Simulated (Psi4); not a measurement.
# BH (SMILES [BH]): HF/STO-3G

What is the vertical singlet–triplet gap of BH at HF/STO-3G? 

The calculation is run with Psi4 1.11.

### Step 1. The molecule

The species is BH (2 atoms), meant as a singlet with charge 0. As SMILES, `[BH]`. Geometry: the measured bond length.

Bond lengths: B1–H2 1.232 Å.

### Step 2. Energy and forces at HF/STO-3G

Input file bh.in:

```
memory 1.6 GB

molecule {
  B      0.000000     0.000000     0.000000
  H      0.000000     0.000000     1.232400
  symmetry c1
}

set basis STO-3G
set puream true
set e_convergence 1e-09
set d_convergence 1e-08
set scf_type pk

E, wfn = gradient('hf', return_wfn=True)
oeprop(wfn, 'QUADRUPOLE', 'WIBERG_LOWDIN_INDICES', 'MAYER_INDICES')
```

The run is started by

```console
psi4 -i bh.in -o bh.out -n 1
```

bh.out:

```text
Psi4 1.11 release

gradient() will perform analytic gradient computation.

   => Loading Basis Set <=

    Name: STO-3G
    Role: ORBITAL
    Keyword: BASIS

         ---------------------------------------------------------
                                   SCF
                              RHF Reference
                        1 Threads,   1525 MiB Core
         ---------------------------------------------------------

  ==> Geometry <==

    Molecular point group: c1
    Full point group: C_inf_v

    Geometry (in Angstrom), charge = 0, multiplicity = 1:

       Center              X                  Y                   Z               Mass
    ------------   -----------------  -----------------  -----------------  -----------------
         B            0.000000000000     0.000000000000    -0.103356086618    11.009305360000
         H            0.000000000000     0.000000000000     1.129043913382     1.007825032230

  Running in c1 symmetry.

  Rotational constants: A = ************  B =     12.02123  C =     12.02123 [cm^-1]
  Rotational constants: A = ************  B = 360387.34701  C = 360387.34701 [MHz]
  Nuclear repulsion =    2.146937725860111

  Charge       = 0
  Multiplicity = 1
  Electrons    = 6
  Nalpha       = 3
  Nbeta        = 3

  ==> Algorithm <==

  SCF Algorithm Type is PK.
  DIIS enabled.
  MOM disabled.
  Fractional occupation disabled.
  Guess Type is SAD.
  Energy threshold   = 1.00e-09
  Density threshold  = 1.00e-08
  Integral threshold = 1.00e-12

  ==> Primary Basis <==

  Basis Set: STO-3G
    Blend: STO-3G
    Number of shells: 4
    Number of basis functions: 6
    Number of Cartesian functions: 6
    Spherical Harmonics?: true
    Max angular momentum: 1

  ==> Integral Setup <==

  Using in-core PK algorithm.
   Calculation information:
      Number of atoms:                   2
      Number of AO shells:               4
      Number of primitives:             12
      Number of atomic orbitals:         6
      Number of basis functions:         6

      Integral cutoff                 1.00e-12
      Number of threads:                 1

  Performing in-core PK
  Using 462 doubles for integral storage.
  We computed 55 shell quartets total.
  Whereas there are 55 unique shell quartets.

  ==> DiskJK: Disk-Based J/K Matrices <==

    J tasked:                  Yes
    K tasked:                  Yes
    wK tasked:                  No
    Memory [MiB]:             1144
    Schwarz Cutoff:          1E-12

  Minimum eigenvalue in the overlap matrix is 3.3039723794E-01.
  Reciprocal condition number of the overlap matrix is 1.9395880488E-01.
    Using symmetric orthogonalization.

  ==> Pre-Iterations <==

  SCF Guess: Superposition of Atomic Densities via on-the-fly atomic UHF (no occupation information).

   -------------------------
    Irrep   Nso     Nmo
   -------------------------
     A          6       6
   -------------------------
    Total       6       6
   -------------------------

  ==> Iterations <==

                        Total Energy        Delta E     RMS |[F,P]|

   @RHF iter SAD:   -23.81622646133086   -2.38162e+01   0.00000e+00
   @RHF iter   1:   -24.75018517087767   -9.33959e-01   9.00893e-03 ADIIS/DIIS
   @RHF iter   2:   -24.75272115021573   -2.53598e-03   1.27575e-03 ADIIS/DIIS
   @RHF iter   3:   -24.75277885086250   -5.77006e-05   1.71698e-04 ADIIS/DIIS
   @RHF iter   4:   -24.75278025657991   -1.40572e-06   9.23679e-07 DIIS
   @RHF iter   5:   -24.75278025661302   -3.31148e-11   1.01121e-07 DIIS
   @RHF iter   6:   -24.75278025661350   -4.76064e-13   5.24748e-11 DIIS
  Energy and wave function converged.

  ==> Post-Iterations <==

    Orbital Energies [Eh]
    ---------------------

    Doubly Occupied:

       1A     -7.339428     2A     -0.573370     3A     -0.246546

    Virtual:

       4A      0.269938     5A      0.269938     6A      0.701123

    Final Occupation by Irrep:
              A
    DOCC [     3 ]
    NA   [     3 ]
    NB   [     3 ]

  @RHF Final Energy:   -24.75278025661350

   => Energetics <=

    Nuclear Repulsion Energy =              2.1469377258601106
    One-Electron Energy =                 -37.4807505226518245
    Two-Electron Energy =                  10.5810325401782155
    Total Energy =                        -24.7527802566134980

Computation Completed

Properties will be evaluated at   0.000000,   0.000000,   0.000000 [a0]

Properties computed using the SCF density matrix

 Multipole Moments:

 ------------------------------------------------------------------------------------
     Multipole            Electronic (a.u.)      Nuclear  (a.u.)        Total (a.u.)
 ------------------------------------------------------------------------------------

 L = 1.  Multiply by 2.5417464519 to convert [e a0] to [Debye]
 Dipole X            :         -0.0000000            0.0000000           -0.0000000
 Dipole Y            :          0.0000000            0.0000000            0.0000000
 Dipole Z            :         -0.7805632            1.1570103            0.3764471
 Magnitude           :                                                    0.3764471

 ------------------------------------------------------------------------------------

	total time  =          0 seconds =       0.00 minutes

         ------------------------------------------------------------
                                   SCF GRAD
         ------------------------------------------------------------

  ==> Geometry <==

    Molecular point group: c1
    Full point group: C_inf_v

    Geometry (in Angstrom), charge = 0, multiplicity = 1:

       Center              X                  Y                   Z               Mass
    ------------   -----------------  -----------------  -----------------  -----------------
         B            0.000000000000     0.000000000000    -0.103356086618    11.009305360000
         H            0.000000000000     0.000000000000     1.129043913382     1.007825032230

  Nuclear repulsion =    2.146937725860111

  ==> Basis Set <==

  Basis Set: STO-3G
    Blend: STO-3G
    Number of shells: 4
    Number of basis functions: 6
    Number of Cartesian functions: 6
    Spherical Harmonics?: true
    Max angular momentum: 1

  ==> DirectJKGrad: Integral-Direct SCF Gradients <==

    Gradient:                    1
    J tasked:                  Yes
    K tasked:                  Yes
    wK tasked:                  No
    Integrals threads:           1
    Schwarz Cutoff:          1E-12

  -Total Gradient:
     Atom            X                  Y                   Z
    ------   -----------------  -----------------  -----------------
       1       -0.000000000000    -0.000000000000    -0.010840929582
       2        0.000000000000     0.000000000000     0.010840929582

	total time  =          0 seconds =       0.00 minutes

Properties will be evaluated at   0.000000,   0.000000,   0.000000 [a0]
OEProp: No title given, name of density matrix used for the following properties is 'SCF density'

 Multipole Moments:

 ------------------------------------------------------------------------------------
     Multipole            Electronic (a.u.)      Nuclear  (a.u.)        Total (a.u.)
 ------------------------------------------------------------------------------------

 L = 1.  Multiply by 2.5417464519 to convert [e a0] to [Debye]
 Dipole X            :         -0.0000000            0.0000000           -0.0000000
 Dipole Y            :          0.0000000            0.0000000            0.0000000
 Dipole Z            :         -0.7805632            1.1570103            0.3764471
 Magnitude           :                                                    0.3764471

 L = 2.  Multiply by 1.3450342976 to convert [e a0^2] to [Debye ang]
 Quadrupole XX       :         -3.6974769            0.0000000           -3.6974769
 Quadrupole XY       :         -0.0000000            0.0000000           -0.0000000
 Quadrupole XZ       :          0.0000000            0.0000000            0.0000000
 Quadrupole YY       :         -3.6974769            0.0000000           -3.6974769
 Quadrupole YZ       :          0.0000000            0.0000000            0.0000000
 Quadrupole ZZ       :        -10.7716189            4.7429189           -6.0287000
 Traceless XX        :          2.3580473           -1.5809730            0.7770744
 Traceless YY        :          2.3580473           -1.5809730            0.7770744
 Traceless ZZ        :         -4.7160947            3.1619459           -1.5541487

 ------------------------------------------------------------------------------------

  Mayer Bond Indices:

  Irrep: 1 Size: 2 x 2

                 1                   2

    1     0.00000000000000     0.98192120299396
    2     0.98192120299396     0.00000000000000

  Atomic Valences:

 #  #
 Irrep: 1
      1:    0.981921202993960
      2:    0.981921202993960

  Wiberg Bond Indices using Orthogonal Lowdin Orbitals:

  Irrep: 1 Size: 2 x 2

                 1                   2

    1     0.00000000000000     0.98651852525834
    2     0.98651852525834     0.00000000000000

  Atomic Valences:

 #  #
 Irrep: 1
      1:    0.986518525258336
      2:    0.986518525258336

    Psi4 run time: 0:00:00.62
```

Wall time 2.1 s (1 thread of AMD EPYC 7B13 (Zen 3), shared host); peak memory 0.18 GiB.

### Step 3. The triplet: a single-point energy at UHF/STO-3G

Input file bh.dat:

```
memory 1.6 GB

molecule {
  0 3
  B
  H 1 r2

  r2 = 1.2324
  symmetry c1
  no_reorient
  no_com
}

set globals {
  reference     uhf
  puream        true
  e_convergence 1e-09
  d_convergence 1e-08
  scf_type      pk
  maxiter       100
}

energy_value, wavefunction = energy("scf/STO-3G", return_wfn=True)
oeprop(wavefunction, "MAYER_INDICES", "LOWDIN_CHARGES", "MULLIKEN_CHARGES")
```

The run is started by

```console
psi4 bh.dat bh.out -n 1
```

bh.out:

```text
Psi4 1.11 release

   => Loading Basis Set <=

    Name: STO-3G
    Role: ORBITAL
    Keyword: BASIS

         ---------------------------------------------------------
                                   SCF
                              UHF Reference
                        1 Threads,   1525 MiB Core
         ---------------------------------------------------------

  ==> Geometry <==

    Molecular point group: c1
    Full point group: C_inf_v

    Geometry (in Angstrom), charge = 0, multiplicity = 3:

       Center              X                  Y                   Z               Mass
    ------------   -----------------  -----------------  -----------------  -----------------
         B            0.000000000000     0.000000000000    -0.103356086618    11.009305360000
         H            0.000000000000     0.000000000000     1.129043913382     1.007825032230

  Running in c1 symmetry.

  Rotational constants: A = ************  B =     12.02123  C =     12.02123 [cm^-1]
  Rotational constants: A = ************  B = 360387.34701  C = 360387.34701 [MHz]
  Nuclear repulsion =    2.146937725860111

  Charge       = 0
  Multiplicity = 3
  Electrons    = 6
  Nalpha       = 4
  Nbeta        = 2

  ==> Algorithm <==

  SCF Algorithm Type is PK.
  DIIS enabled.
  MOM disabled.
  Fractional occupation disabled.
  Guess Type is SAD.
  Energy threshold   = 1.00e-09
  Density threshold  = 1.00e-08
  Integral threshold = 1.00e-12

  ==> Primary Basis <==

  Basis Set: STO-3G
    Blend: STO-3G
    Number of shells: 4
    Number of basis functions: 6
    Number of Cartesian functions: 6
    Spherical Harmonics?: true
    Max angular momentum: 1

  ==> Integral Setup <==

  Using in-core PK algorithm.
   Calculation information:
      Number of atoms:                   2
      Number of AO shells:               4
      Number of primitives:             12
      Number of atomic orbitals:         6
      Number of basis functions:         6

      Integral cutoff                 1.00e-12
      Number of threads:                 1

  Performing in-core PK
  Using 462 doubles for integral storage.
  We computed 55 shell quartets total.
  Whereas there are 55 unique shell quartets.

  ==> DiskJK: Disk-Based J/K Matrices <==

    J tasked:                  Yes
    K tasked:                  Yes
    wK tasked:                  No
    Memory [MiB]:             1144
    Schwarz Cutoff:          1E-12

  Minimum eigenvalue in the overlap matrix is 3.3039723794E-01.
  Reciprocal condition number of the overlap matrix is 1.9395880488E-01.
    Using symmetric orthogonalization.

  ==> Pre-Iterations <==

  SCF Guess: Superposition of Atomic Densities via on-the-fly atomic UHF (no occupation information).

   -------------------------
    Irrep   Nso     Nmo
   -------------------------
     A          6       6
   -------------------------
    Total       6       6
   -------------------------

  ==> Iterations <==

                        Total Energy        Delta E     RMS |[F,P]|

   @UHF iter SAD:   -23.81622646133087   -2.38162e+01   0.00000e+00
   @UHF iter   1:   -24.74450574122951   -9.28279e-01   9.29230e-03 ADIIS/DIIS
   @UHF iter   2:   -24.74752043474402   -3.01469e-03   2.29496e-03 ADIIS/DIIS
   @UHF iter   3:   -24.74783979969545   -3.19365e-04   1.01580e-03 ADIIS/DIIS
   @UHF iter   4:   -24.74793841553770   -9.86158e-05   4.18607e-04 ADIIS/DIIS
   @UHF iter   5:   -24.74795539554419   -1.69800e-05   5.25317e-05 DIIS
   @UHF iter   6:   -24.74795556738342   -1.71839e-07   9.51903e-06 DIIS
   @UHF iter   7:   -24.74795557300733   -5.62391e-09   1.91514e-07 DIIS
   @UHF iter   8:   -24.74795557300853   -1.20082e-12   1.01979e-08 DIIS
   @UHF iter   9:   -24.74795557300853    0.00000e+00   1.91968e-10 DIIS
  Energy and wave function converged.

  ==> Post-Iterations <==

   @Spin Contamination Metric:   3.978339626E-04
   @S^2 Expected:                2.000000000E+00
   @S^2 Observed:                2.000397834E+00
   @S   Expected:                1.000000000E+00
   @S   Observed:                1.000000000E+00

    Orbital Energies [Eh]
    ---------------------

    Alpha Occupied:

       1A     -7.329997     2A     -0.592626     3A     -0.365380
       4A     -0.243759

    Alpha Virtual:

       5A      0.248124     6A      0.703018

    Beta Occupied:

       1A     -7.267737     2A     -0.475353

    Beta Virtual:

       3A      0.266053     4A      0.353481     5A      0.416741
       6A      0.795036

    Final Occupation by Irrep:
              A
    DOCC [     2 ]
    SOCC [     2 ]
    NA   [     4 ]
    NB   [     2 ]

  @UHF Final Energy:   -24.74795557300853

   => Energetics <=

    Nuclear Repulsion Energy =              2.1469377258601106
    One-Electron Energy =                 -37.5149338753078041
    Two-Electron Energy =                  10.6200405764391608
    Total Energy =                        -24.7479555730085323

  UHF NO Occupations:
  HONO-2 :    2  A 1.9998011
  HONO-1 :    3  A 1.0000000
  HONO-0 :    4  A 1.0000000
  LUNO+0 :    5  A 0.0001989
  LUNO+1 :    6  A 0.0000000

Computation Completed

Properties will be evaluated at   0.000000,   0.000000,   0.000000 [a0]

Properties computed using the SCF density matrix

 Multipole Moments:

 ------------------------------------------------------------------------------------
     Multipole            Electronic (a.u.)      Nuclear  (a.u.)        Total (a.u.)
 ------------------------------------------------------------------------------------

 L = 1.  Multiply by 2.5417464519 to convert [e a0] to [Debye]
 Dipole X            :         -0.0000000            0.0000000           -0.0000000
 Dipole Y            :          0.0000000            0.0000000            0.0000000
 Dipole Z            :         -1.3688376            1.1570103           -0.2118273
 Magnitude           :                                                    0.2118273

 ------------------------------------------------------------------------------------

	total time  =          0 seconds =       0.00 minutes

Properties will be evaluated at   0.000000,   0.000000,   0.000000 [a0]
OEProp: No title given, name of density matrix used for the following properties is 'SCF alpha density'
  Mulliken Charges: (a.u.)
   Center  Symbol    Alpha    Beta     Spin     Total
       1     B     3.45273  1.47226  1.98048  0.07501
       2     H     0.54727  0.52774  0.01952 -0.07501

   Total alpha =  4.00000, Total beta =  2.00000, Total charge = -0.00000

  Lowdin Charges: (a.u.)
   Center  Symbol    Alpha    Beta     Spin     Total
       1     B     3.45877  1.47678  1.98199  0.06445
       2     H     0.54123  0.52322  0.01801 -0.06445

  Total alpha =  4.00000, Total beta =  2.00000, Total charge = -0.00000

  Mayer Bond Indices:

  Total Bond Index:
  Irrep: 1 Size: 2 x 2

                 1                   2

    1     0.00000000000000     0.99399167596278
    2     0.99399167596278     0.00000000000000

  Alpha Contribution:
  Irrep: 1 Size: 2 x 2

                 1                   2

    1     0.00000000000000     0.49553122676230
    2     0.49553122676230     0.00000000000000

  Beta Contribution:
  Irrep: 1 Size: 2 x 2

                 1                   2

    1     0.00000000000000     0.49846044920047
    2     0.49846044920047     0.00000000000000

  Atomic Valences:

 #  #
 Irrep: 1
      1:    0.993991675962776
      2:    0.993991675962776

    Psi4 run time: 0:00:00.56
```

It took 1.8 s on 1 thread of AMD EPYC 7B13 (Zen 3), shared host; peak memory 0.18 GiB.

### Step 4. Outcome

Level: HF/STO-3G.

```
                                        quantity         value
                           singlet: total energy  -24.75278 Eh
                          singlet: dipole moment        0.96 D
                            singlet: HOMO energy      -6.71 eV
                            singlet: LUMO energy       7.35 eV
                          singlet: HOMO–LUMO gap      14.05 eV
               singlet: largest force on an atom    0.557 eV/Å
                           triplet: total energy  -24.74796 Eh
                          triplet: dipole moment        0.54 D
     triplet: HOMO energy (highest over α and β)      -6.63 eV
      triplet: LUMO energy (lowest over α and β)       6.75 eV
                                   triplet: ⟨S²⟩         2.000
vertical energy of the triplet above the singlet      0.131 eV
```

**Reading.** At this shape the triplet lies 0.13 eV (12.7 kJ/mol) above the singlet. The largest force (singlet) is 0.56 eV/Å: the shape isn't a stationary point for this species at this level. In a minimal basis such a difference can be off by several eV, whatever the method.
